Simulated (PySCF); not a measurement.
System: CH3, doublet: map of symmetric stretch and umbrella angle. Scanned: C-H bond length and angle between the C-H bonds and the threefold axis (90 = planar).

Level of theory: unrestricted Hartree-Fock/3-21G run with PySCF 2.14.0.

Energy in kJ/mol above the lowest grid point; x is the C-H bond length (Å), y the angle between the C-H bonds and the threefold axis (90 = planar) (°).

```
|@@@@@@@@@|
|@@###%@@@|
|@#+=+*#@@|
|%+--=+*%@|
|*-::-=+#@|
|+:..:-=*@|
|=.  .:=*@|
|=.  .:=*@|
|=.  .:=*@|
|-.  .:=*@|
|-.  .:=*@|
```
Scale: ten equal steps from 0.0 (start of ' ') to 273.5 (end of '@'), in the order ' .:-=+*#%@'; x runs from 0.950 to 1.35, y from 90.0 (bottom) to 130 (top).

Values above 274 kJ/mol are shown as the top step.

Problem. Where are the minima of this surface on the grid?

Solution. Points that lie below all their neighbours on the grid: x = 1.06, y = 90 on the edge of the grid (0.0 kJ/mol).
